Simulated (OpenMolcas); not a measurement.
# AlH3O (AlH2(OH)): levels of theory compared

We compute a comparison of 6 runs (HF/STO-3G, B2PLYP/STO-3G, M06-2X/STO-3G, PBE0/STO-3G, r2SCAN/STO-3G, CISD/STO-3G) of AlH3O (AlH2(OH)). 

The results are computed with OpenMolcas 26.06.

3 further runs of the same task are left out: 3 set aside as unsound or not needed.

### Step 1. The system as given

The species is AlH3O (5 atoms), meant as a singlet with charge 0. SMILES: `[H][Al]([H])[OH]`. The Al1–H3 distance was set to 2.297 Å, away from the relaxed value. At this shape a bond of the SMILES string is far longer than usual.

Bond lengths: Al1–O4 1.636 Å, Al1–H2 1.532 Å, O4–H5 0.949 Å. Angles: Al1–O4–H5 179.6°, H2–Al1–O4 120.0°.

### Step 2. A single-point energy at HF/STO-3G (run 1)

calc.inp reads:

```
* AlH3O Hartree-Fock
&GATEWAY
BasLib = $CurrDir
BasisSet
Al.STO-3G....
Al1 0.648171 -0.207835 -0.007998 angstrom
End of Basis
BasisSet
H.STO-3G....
H2 2.175381 -0.241725 -0.120108 angstrom
H3 -0.481020 1.769010 -0.311810 angstrom
H5 -0.657879 -2.376285 0.517072 angstrom
End of Basis
BasisSet
O.STO-3G....
O4 -0.179049 -1.578985 0.327932 angstrom
End of Basis
&SEWARD
&SCF
Thresholds = 1e-10 1e-07 1e-07 1e-05
PrOrbitals = 1 1
```

The basis set STO-3G is read from a file made from the Basis Set Exchange's data (not shown).

Launch:

```sh
$ export MOLCAS_MEM=1860
$ pymolcas calc.inp > calc.log
```

Log:

```text
--- Start Module: gateway ---
[...]
--- Stop Module: gateway /rc=_RC_ALL_IS_WELL_ ---
--- Start Module: seward ---
[...]
      Basis functions           17
--- Stop Module: seward /rc=_RC_ALL_IS_WELL_ ---
--- Start Module: scf ---
[...]
       Convergence after  10 Iterations
[...]
::    Total SCF energy                               -314.4383490898
[...]
      Total spin, S                                     0.0000000000
[...]
      Total electronic charge=   24.000000
      Total            charge=   -0.000000
[...]
      Dipole Moment (debye):
      Origin of the operator (angstrom)=    0.3406   -0.6895    0.1112
                   X=  4.0802E-01               Y= -1.9555E+00               Z=  3.4698E-01           Total=  2.0275E+00
      Quadrupole Moment (debye*angstrom):
[...]
--- Stop Module: scf /rc=_RC_ALL_IS_WELL_ ---
[...]
```

It took 1.3 s on 1 thread of Arm Neoverse V2, shared host; peak memory 0.37 GiB.

### Step 3. A single-point energy at B2PLYP/STO-3G (run 2)

calc.input reads:

```
>>> EXPORT MOLCAS_PRINT=2

&GATEWAY
 BasLib=$CurrDir
 BasisSet
 Al.STO-3G....
 Al1 0.648171 -0.207835 -0.007998 angstrom
 End of Basis
 BasisSet
 H.STO-3G....
 H2 2.175381 -0.241725 -0.120108 angstrom
 H3 -0.481020 1.769010 -0.311810 angstrom
 H5 -0.657879 -2.376285 0.517072 angstrom
 End of Basis
 BasisSet
 O.STO-3G....
 O4 -0.179049 -1.578985 0.327932 angstrom
 End of Basis

&SEWARD
 GridInput
 Grid=UltraFine
 End of Grid

&SCF
 KSDFT=B2PLYP_SCF
 Thresholds=1e-10 1e-07 1e-07 1e-05
 PrOrbitals=1 1

&MBPT2
 Frozen=6
```

The basis set STO-3G is read from a file made from the Basis Set Exchange's data (not shown).

Launch:

```sh
$ export MOLCAS_MEM=1860
$ pymolcas calc.input > calc.log
```

Log:

```text
--- Start Module: gateway ---
[...]
--- Stop Module: gateway /rc=_RC_ALL_IS_WELL_ ---
[...]
      Basis functions           17
[...]
--- Start Module: scf ---
[...]
       Convergence after  12 Iterations
[...]
::    Total KS-DFT energy                            -315.0640321156
[...]
      Total spin, S                                     0.0000000000
[...]
      Total electronic charge=   24.000000
      Total            charge=   -0.000000
[...]
      Dipole Moment (debye):
      Origin of the operator (angstrom)=    0.3406   -0.6895    0.1112
                   X=  1.4533E-01               Y= -2.1265E+00               Z=  4.0141E-01           Total=  2.1689E+00
      Quadrupole Moment (debye*angstrom):
[...]
--- Stop Module: scf /rc=_RC_ALL_IS_WELL_ ---
[...]
--- Start Module: mbpt2 ---
[...]
 ###    WARNING: MP2 implementation intended for RHF references only         ###
 ###############################################################################
MBPT2 WARNING: Reference function according to RunFile:KS-DFT
I'll assume you know what you're doing and continue
WARNING!
Default frozen orbitals as non valence orbitals is overwritten by user input.
Default values:   3
[...]
       Reference weight ( Cref**2 )         =        0.90494
::    Total MBPT2 energy                             -315.1817339721
[...]
      Total MBPT2 calculations                           0.02      0.03
--- Stop Module: mbpt2 /rc=_RC_ALL_IS_WELL_ ---
[...]
```

It took 3.3 s on 1 thread of Arm Neoverse V2, shared host; peak memory 0.37 GiB.

### Step 4. A single-point energy at M06-2X/STO-3G (run 3)

Changes to calc.input since step 3:

```diff
@@ -1,2 +1,2 @@
->>> EXPORT MOLCAS_PRINT=2
+* AlH3O Kohn-Sham DFT
 
@@ -25,7 +25,4 @@
 &SCF
- KSDFT=B2PLYP_SCF
+ KSDFT=M062X
  Thresholds=1e-10 1e-07 1e-07 1e-05
  PrOrbitals=1 1
-
-&MBPT2
- Frozen=6
```

The basis set STO-3G is read from a file made from the Basis Set Exchange's data (not shown).

Launch:

```sh
$ export MOLCAS_MEM=1860
$ pymolcas calc.input > calc.log
```

Log:

```text
--- Start Module: gateway ---
[...]
--- Stop Module: gateway /rc=_RC_ALL_IS_WELL_ ---
--- Start Module: seward ---
[...]
      Basis functions           17
--- Stop Module: seward /rc=_RC_ALL_IS_WELL_ ---
--- Start Module: scf ---
[...]
       Convergence after  11 Iterations
[...]
::    Total KS-DFT energy                            -315.3364939394
[...]
      Total spin, S                                     0.0000000000
[...]
      Total electronic charge=   24.000000
      Total            charge=   -0.000000
[...]
      Dipole Moment (debye):
      Origin of the operator (angstrom)=    0.3406   -0.6895    0.1112
                   X=  2.8958E-02               Y= -2.1864E+00               Z=  4.2212E-01           Total=  2.2270E+00
      Quadrupole Moment (debye*angstrom):
[...]
--- Stop Module: scf /rc=_RC_ALL_IS_WELL_ ---
[...]
```

Run time: 3.9 s. Hardware: 1 thread of Arm Neoverse V2, shared host; peak memory 0.37 GiB.

Runs 4 to 5 aren't shown in full; the table further down has their settings and results.

### Step 5. The energy at CISD/STO-3G (run 6)

calc.input reads:

```
&gateway
 baslib=$CurrDir
 basisset
 Al.STO-3G....
 Al1 0.648171 -0.207835 -0.007998 angstrom
 End of Basis
 basisset
 H.STO-3G....
 H2 2.175381 -0.241725 -0.120108 angstrom
 H3 -0.481020 1.769010 -0.311810 angstrom
 H5 -0.657879 -2.376285 0.517072 angstrom
 End of Basis
 basisset
 O.STO-3G....
 O4 -0.179049 -1.578985 0.327932 angstrom
 End of Basis

&seward

&scf
 thresholds=1e-10 1e-07 1e-07 1e-05
 prorbitals=1 1

&motra
 frozen=6

&guga
 electrons=12
 spin=1
 inactive=6
 active=0
 ciall=1

&cpf
 sdci
```

The basis set STO-3G is read from a file made from the Basis Set Exchange's data (not shown).

Launch:

```sh
$ export MOLCAS_MEM=1860
$ pymolcas calc.input > calc.log
```

Log:

```text
--- Start Module: gateway ---
[...]
--- Stop Module: gateway /rc=_RC_ALL_IS_WELL_ ---
[...]
      Basis functions           17
[...]
       Convergence after  10 Iterations
[...]
::    Total SCF energy                               -314.4383490898
[...]
      Total spin, S                                     0.0000000000
[...]
      *** WARNING: Default frozen orbitals is overwritten by user input.
      *** Default values:   3
[...]
--- Start Module: guga ---
[...]
--- Stop Module: guga /rc=_RC_ALL_IS_WELL_ ---
--- Start Module: cpf ---
[...]
      Active orbitals                            0       0
[...]
      Spin quantum number                      0.0
[...]
     FINAL CI ENERGY          -314.54712468
     FINAL CORRELATION ENERGY   -0.10877559  REFERENCE ENERGY    -314.43834909
[...]
     REL. CI ENERGY           -314.54712468
[...]
      Total electronic charge=   24.000000
      Total            charge=    0.000000
[...]
      Dipole Moment (debye):
      Origin of the operator (angstrom)=    0.3406   -0.6895    0.1112
                   X= -2.0157E-01               Y= -1.5652E+00               Z=  3.1747E-01           Total=  1.6097E+00
      Quadrupole Moment (debye*angstrom):
[...]
--- Stop Module: cpf /rc=_RC_ALL_IS_WELL_ ---
[...]
```

It took 1.4 s on 1 thread of Arm Neoverse V2, shared host; peak memory 0.37 GiB.

### Step 6. Overview of the runs

| run | level | frozen core orbitals | integration grid | energy (Eh) | dipole moment (D) of the reference | HOMO energy (eV) | LUMO energy (eV) | wall time |
| --- | --- | --- | --- | --- | --- | --- | --- | --- |
| 1 | HF/STO-3G | – | – | -314.438349 | 2.03 | -5.64 | 7.42 | 1.3 s |
| 2 | B2PLYP/STO-3G | 6 | UltraFine | -315.095812 | 2.17 | -3.94 | 5.01 | 3.3 s |
| 3 | M06-2X/STO-3G | – | UltraFine | -315.336494 | 2.23 | -4.02 | 4.62 | 3.9 s |
| 4 | PBE0/STO-3G | – | UltraFine | -315.150116 | 2.30 | -2.81 | 3.75 | 3.6 s |
| 5 | r2SCAN/STO-3G | – | UltraFine | -315.287608 | 2.49 | -1.82 | 2.97 | 4.8 s |
| 6 | CISD/STO-3G | 6 | – | -314.547125 | 2.03 | -5.64 | 7.42 | 1.4 s |

### Step 7. Outcome

| quantity | value |
| --- | --- |
| run 6: total energy | -314.54712 Eh |
| run 6: dipole moment (mean-field density) | 2.03 D |
| run 6: HOMO energy (Hartree–Fock orbitals) | -5.64 eV |
| run 6: LUMO energy (Hartree–Fock orbitals) | 7.42 eV |
| run 6: HOMO–LUMO gap (Hartree–Fock orbitals) | 13.06 eV |
| run 6: correlation energy (6 core orbitals frozen) | -108.8 mEh |

In words: Over runs 1, 2, 3, 4, 5 the dipole moment (its size) runs from 2.03 D (HF/STO-3G) to 2.49 D (r2SCAN/STO-3G). Over runs 1, 2, 3, 4, 5 the HOMO–LUMO gap runs from 4.78 eV (r2SCAN/STO-3G) to 13.06 eV (HF/STO-3G). Exact exchange widens orbital gaps. For B2PLYP the log adds the whole second-order term; the table takes 0.27 of it, as the functional is defined. Totals of different functionals can't be ranked against each other. In runs 1, 2, 3, 4, 5, 6 the basis is minimal, so the values are rough. All runs together took 18 s, the longest 4.8 s.
